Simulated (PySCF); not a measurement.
Geometry (Å), atoms numbered from 1 in this order:
```xyz
13

Cl    2.164    1.941   -0.691
C     0.866    0.901   -0.261
C    -0.246    1.266    0.364
C    -1.177    0.099    0.505
C    -0.288   -1.111    0.157
C     0.892   -0.545   -0.647
H    -0.478    2.273    0.683
H    -2.021    0.200   -0.189
H    -1.608    0.020    1.507
H    -0.828   -1.890   -0.381
H     0.090   -1.554    1.081
H     0.752   -0.642   -1.730
H     1.845   -1.022   -0.406
```

Geometry: PBE0-D3(BJ)/def2-TZVP; GIAO shifts from PySCF 2.14.0 with density-fitted response routines, gas phase, non-relativistic, averaged over equivalent atoms.

At wB97X-D/pcSseg-2 (321 basis functions, 98 s wall time on 1 thread of an Arm Neoverse N1, shared host):
```json
{"atoms": "Cl1", "δ (ppm)": "190.9"}
{"atoms": "C2", "δ (ppm)": "153.0"}
{"atoms": "C3", "δ (ppm)": "139.5"}
{"atoms": "C6", "δ (ppm)": "42.2"}
{"atoms": "C4", "δ (ppm)": "35.4"}
{"atoms": "C5", "δ (ppm)": "26.8"}
{"atoms": "H7", "δ (ppm)": "5.91"}
{"atoms": "H12/H13", "δ (ppm)": "2.50"}
{"atoms": "H8/H9", "δ (ppm)": "2.42"}
{"atoms": "H10/H11", "δ (ppm)": "1.97"}
```

Referencing at the same level of theory: ³⁵Cl (σ = 940.66 ppm) vs HCl; TMS for ¹³C (σ = 186.29 ppm), ¹H (σ = 31.63 ppm).

Problem. What do these become at KT3/pcSseg-2?

Solution. 
| atoms | δ at KT3/pcSseg-2 | change |
| --- | --- | --- |
| Cl1 | 204.1 | +13.2 |
| C2 | 140.5 | -12.5 |
| C3 | 126.6 | -12.9 |
| C6 | 43.0 | +0.8 |
| C4 | 36.9 | +1.5 |
| C5 | 28.1 | +1.3 |
| H7 | 5.75 | -0.16 |
| H12/H13 | 2.62 | +0.12 |
| H8/H9 | 2.61 | +0.19 |
| H10/H11 | 2.05 | +0.08 |

Chemical shifts δ = σref − σ; HCl for ³⁵Cl (σ = 942.39 ppm); TMS for ¹³C (σ = 183.24 ppm) and ¹H (σ = 31.63 ppm), all at this level.

The largest change is at Cl1 (chlorine bonded to C). Cost: 321 basis functions, 100 s wall time on 1 thread of an Arm Neoverse N1, shared host. The order of the carbon signals is the same at both levels.

Carbons that carry Cl, above all several Cl atoms, come out too deshielded, partly because spin–orbit coupling is missing.
